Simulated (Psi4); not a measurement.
# C3H5F (allyl fluoride): revPBE/def2-SVP

Aim: the vertical ionisation energy of C3H5F (allyl fluoride) at revPBE/def2-SVP, from 2 runs. The job is set up through a Python script.

Program for the calculation: Psi4 1.11.

2 further runs of the same task are left out: 2 set aside as unsound or not needed.

## 1. The molecule

C3H5F: 9 atoms, total charge 0, spin state singlet. As SMILES, `C=CCF`. Geometry: relaxed at PBE0-D4/def2-TZVP. This is one conformer, not always the lowest.

Bond lengths: C1–C2 1.324 Å, C2–C3 1.486 Å, C3–F4 1.387 Å, C1–H5 1.084 Å, C1–H6 1.086 Å, C2–H7 1.087 Å, C3–H8 1.096 Å, C3–H9 1.094 Å. Some angles: C1–C2–C3 123.6°, C2–C3–F4 110.3°, C1–C2–H7 120.6°, C3–C2–H7 115.9°, C2–C1–H5 121.7°, C2–C1–H6 121.3°, C2–C3–H8 111.1°, C2–C3–H9 111.2°, F4–C3–H8 106.9°, F4–C3–H9 108.2°.

## 2. The energy at revPBE/def2-SVP

job.py reads:

```python
import psi4

psi4.set_memory(1600000000)
psi4.set_num_threads(1)
psi4.core.set_output_file('psi4.out', False)

mol = psi4.geometry("""
0 1
C     -0.578000     1.122500    -0.608000
C      0.352500     0.215400    -0.353400
C      0.200500    -0.852800     0.668500
F      0.430500    -2.098200     0.102300
H     -0.422500     1.909200    -1.336700
H     -1.531700     1.114000    -0.089100
H      1.299800     0.230700    -0.886500
H      0.929800    -0.730800     1.477200
H     -0.806800    -0.852300     1.094700
symmetry c1
""")

psi4.set_options({
    'basis': 'def2-SVP',
    'puream': True,
    'e_convergence': 1e-09,
    'd_convergence': 1e-08,
    'scf_type': 'pk',
    'dft_radial_points': 99,
    'dft_spherical_points': 590,
})

result, w = psi4.energy('revpbe', return_wfn=True)
psi4.oeprop(w, 'MULLIKEN_CHARGES', 'QUADRUPOLE', 'WIBERG_LOWDIN_INDICES', title='REVPBE')
print('E =', round(result, 9))
for k, v in sorted(psi4.core.scalar_variables().items()):
    print(f'{k:45s} {v:18.10f}')
```

Launch:

```console
$ python job.py
```

psi4.out:

```text
[...]
  Running in c1 symmetry.
[...]
  Nuclear repulsion =  114.580608246719862
[...]
  Multiplicity = 1
[...]
  Nalpha       = 16
  Nbeta        = 16
[...]
    Number of basis functions: 81
[...]
   @RKS iter   1:  -216.59017663856915   -1.60968e-01   8.95287e-03 ADIIS/DIIS
[...]
   @RKS iter  12:  -216.90031114941024   -8.24230e-13   1.86189e-09 DIIS
[...]
    Orbital Energies [Eh]
    ---------------------
    Doubly Occupied:
       1A    -24.242483     2A     -9.975617     3A     -9.915063
       4A     -9.913306     5A     -1.059363     6A     -0.717869
       7A     -0.612311     8A     -0.511502     9A     -0.446124
      10A     -0.428672    11A     -0.413519    12A     -0.376465
      13A     -0.334508    14A     -0.282243    15A     -0.275410
      16A     -0.245333
[...]
  @RKS Final Energy:  -216.90031114941024
   => Energetics <=
    Nuclear Repulsion Energy =            114.5806082467198621
    One-Electron Energy =                -522.9166133961399510
    Two-Electron Energy =                 219.9372356119188794
    DFT Exchange-Correlation Energy =     -28.5015416119090332
    Empirical Dispersion Energy =           0.0000000000000000
    VV10 Nonlocal Energy =                  0.0000000000000000
    Total Energy =                       -216.9003111494102427
[...]
 Multipole Moments:
 ------------------------------------------------------------------------------------
     Multipole            Electronic (a.u.)      Nuclear  (a.u.)        Total (a.u.)
 ------------------------------------------------------------------------------------
 L = 1.  Multiply by 2.5417464519 to convert [e a0] to [Debye]
 Dipole X            :          1.2815383           -1.3622171           -0.0806788
 Dipole Y            :         -4.9755581            5.5635044            0.5879463
 Dipole Z            :         -0.0080856            0.2285317            0.2204461
 Magnitude           :                                                    0.6330769
 L = 2.  Multiply by 1.3450342976 to convert [e a0^2] to [Debye ang]
 Quadrupole XX       :        -52.8863994           36.0191086          -16.8672908
 Quadrupole XY       :         47.9719651          -47.9835653           -0.0116001
[...]
  Mulliken Charges: (a.u.)
   Center  Symbol    Alpha    Beta     Spin     Total
       1     C     3.00688  3.00688  0.00000 -0.01375
       2     C     3.06502  3.06502  0.00000 -0.13003
       3     C     2.83535  2.83535  0.00000  0.32930
       4     F     4.62958  4.62958  0.00000 -0.25915
       5     H     0.48561  0.48561  0.00000  0.02878
       6     H     0.48964  0.48964  0.00000  0.02071
       7     H     0.49259  0.49259  0.00000  0.01483
       8     H     0.49393  0.49393  0.00000  0.01215
       9     H     0.50141  0.50141  0.00000 -0.00282
   Total alpha = 16.00000, Total beta = 16.00000, Total charge = -0.00000
[...]
```

The script printed:

```text
E = -216.900311149
CURRENT ENERGY                                   -216.9003111494
CURRENT REFERENCE ENERGY                         -216.9003111494
DD SOLVATION ENERGY                                 0.0000000000
DFT FUNCTIONAL TOTAL ENERGY                      -216.9003111494
DFT TOTAL ENERGY                                 -216.9003111494
DFT VV10 ENERGY                                     0.0000000000
DFT XC ENERGY                                     -28.5015416119
GRID ELECTRONS ALPHA                               16.0000002795
GRID ELECTRONS BETA                                16.0000002795
GRID ELECTRONS TOTAL                               32.0000005589
NUCLEAR REPULSION ENERGY                          114.5806082467
ONE-ELECTRON ENERGY                              -522.9166133961
PCM POLARIZATION ENERGY                             0.0000000000
PE ENERGY                                           0.0000000000
SCF ITERATION ENERGY                             -216.9003111494
SCF ITERATIONS                                     12.0000000000
SCF TOTAL ENERGY                                 -216.9003111494
TWO-ELECTRON ENERGY                               219.9372356119
XC GRID RADIAL POINTS                              99.0000000000
XC GRID SPHERICAL POINTS                          590.0000000000
XC GRID TOTAL POINTS                           497498.0000000000
```

Run time: 18 s. Hardware: 1 thread of Intel Xeon Platinum 8488C (Sapphire Rapids), shared host; peak memory 0.82 GiB.

## 3. The doublet cation: energy and gradient at U-revPBE/def2-SVP

job.py reads:

```python
import psi4

psi4.set_memory('1600 MB')
psi4.set_num_threads(1)
psi4.core.set_output_file('c3h5f.out', False)

geom = psi4.geometry("""
1 2
C     -1.09226170     2.12121757    -1.14895348
C      0.66612846     0.40704701    -0.66782921
C      0.37889009    -1.61155844     1.26328191
F      0.81352710    -3.96502335     0.19331898
H     -0.79840929     3.60786512    -2.52599691
H     -2.89449351     2.10515490    -0.16837460
H      2.45626602     0.43595982    -1.67524221
H      1.75706735    -1.38101185     2.79150343
H     -1.52463104    -1.61061358     2.06868319
units bohr
symmetry c1
""")

options = {'basis': 'def2-SVP', 'reference': 'uks', 'puream': True, 'e_convergence': 1e-09, 'd_convergence': 1e-08, 'scf_type': 'pk', 'dft_radial_points': 99, 'dft_spherical_points': 590, 'maxiter': 200}
psi4.set_options(options)

energy_value = psi4.gradient("revpbe", molecule=geom)
print('gradient / Eh bohr^-1')
print(energy_value.np.round(6))
for k, v in sorted(psi4.core.scalar_variables().items()):
    print(f'{k:45s} {v:18.10f}')
```

Launch:

```console
$ python job.py
```

c3h5f.out, shortened:

```text
[...]
  Running in c1 symmetry.
[...]
  Nuclear repulsion =  114.580608380919870
[...]
  Multiplicity = 2
[...]
  Nalpha       = 16
  Nbeta        = 15
[...]
    Number of basis functions: 81
[...]
   @UKS iter   1:  -216.09474933831268    3.34459e-01   1.02056e-02 DIIS/ADIIS
[...]
   @UKS iter  16:  -216.52722998163819   -1.25056e-12   5.20006e-09 DIIS
[...]
   @S^2 Observed:                7.518393166E-01
[...]
  @UKS Final Energy:  -216.52722998163819
   => Energetics <=
    Nuclear Repulsion Energy =            114.5806083809198697
    One-Electron Energy =                -514.3549239083401972
    Two-Electron Energy =                 211.4112292022431348
    DFT Exchange-Correlation Energy =     -28.1641436564610324
    Empirical Dispersion Energy =           0.0000000000000000
    VV10 Nonlocal Energy =                  0.0000000000000000
    Total Energy =                       -216.5272299816381860
[...]
 Multipole Moments:
 ------------------------------------------------------------------------------------
     Multipole            Electronic (a.u.)      Nuclear  (a.u.)        Total (a.u.)
 ------------------------------------------------------------------------------------
 L = 1.  Multiply by 2.5417464519 to convert [e a0] to [Debye]
 Dipole X            :          1.0068121           -1.3622171           -0.3554050
 Dipole Y            :         -3.8053507            5.5635043            1.7581537
 Dipole Z            :         -0.1516582            0.2285317            0.0768735
 Magnitude           :                                                    1.7953625
[...]
  -Total Gradient:
     Atom            X                  Y                   Z
    ------   -----------------  -----------------  -----------------
       1        0.051877614744    -0.055831697305     0.011101473488
       2       -0.057330776525     0.058373695644    -0.026619263715
       3        0.005047566683     0.014969832424     0.032282545197
       4       -0.004193326003    -0.007914777623    -0.003491282677
       5       -0.001639009623    -0.010565444743     0.010082078690
       6        0.013040010550    -0.000844025764    -0.005010646329
       7       -0.009724808723     0.004725305621     0.012371032097
       8       -0.010499095639    -0.006291690771    -0.018967937990
       9        0.013421462902     0.003377511939    -0.011740514502
[...]
```

On the terminal:

```text
gradient / Eh bohr^-1
[[ 0.051878 -0.055832  0.011101]
 [-0.057331  0.058374 -0.026619]
 [ 0.005048  0.01497   0.032283]
 [-0.004193 -0.007915 -0.003491]
 [-0.001639 -0.010565  0.010082]
 [ 0.01304  -0.000844 -0.005011]
 [-0.009725  0.004725  0.012371]
 [-0.010499 -0.006292 -0.018968]
 [ 0.013421  0.003378 -0.011741]]
CURRENT ENERGY                                   -216.5272299816
CURRENT REFERENCE ENERGY                         -216.5272299816
DD SOLVATION ENERGY                                 0.0000000000
DFT FUNCTIONAL TOTAL ENERGY                      -216.5272299816
DFT TOTAL ENERGY                                 -216.5272299816
DFT VV10 ENERGY                                     0.0000000000
DFT XC ENERGY                                     -28.1641436565
GRID ELECTRONS ALPHA                               16.0000002969
GRID ELECTRONS BETA                                15.0000003107
GRID ELECTRONS TOTAL                               31.0000006076
NUCLEAR REPULSION ENERGY                          114.5806083809
ONE-ELECTRON ENERGY                              -514.3549239083
PCM POLARIZATION ENERGY                             0.0000000000
PE ENERGY                                           0.0000000000
SCF ITERATION ENERGY                             -216.5272299816
SCF ITERATIONS                                     16.0000000000
SCF TOTAL ENERGY                                 -216.5272299816
TWO-ELECTRON ENERGY                               211.4112292022
XC GRID RADIAL POINTS                              99.0000000000
XC GRID SPHERICAL POINTS                          590.0000000000
XC GRID TOTAL POINTS                           497499.0000000000
```

Run time: 38 s. Hardware: 1 thread of Intel Xeon Platinum 8488C (Sapphire Rapids), shared host; peak memory 0.82 GiB.

## 4. Results

At revPBE/def2-SVP:

```
                                          quantity          value
                       singlet C3H5F: total energy  -216.90031 Eh
                      singlet C3H5F: dipole moment         1.61 D
                        singlet C3H5F: HOMO energy       -6.68 eV
                        singlet C3H5F: LUMO energy       -0.99 eV
                      singlet C3H5F: HOMO–LUMO gap        5.69 eV
                      doublet cation: total energy  -216.52723 Eh
doublet cation: HOMO energy (highest over α and β)      -14.30 eV
 doublet cation: LUMO energy (lowest over α and β)      -13.58 eV
                              doublet cation: ⟨S²⟩          0.752
          doublet cation: largest force on an atom     4.424 eV/Å
vertical ionisation energy (to the doublet cation)      10.152 eV
```

In words: Removing an electron at fixed nuclei costs 10.15 eV (980 kJ/mol). −ε(HOMO) before ionisation, 6.68 eV, is 3.48 eV below this ionisation energy.
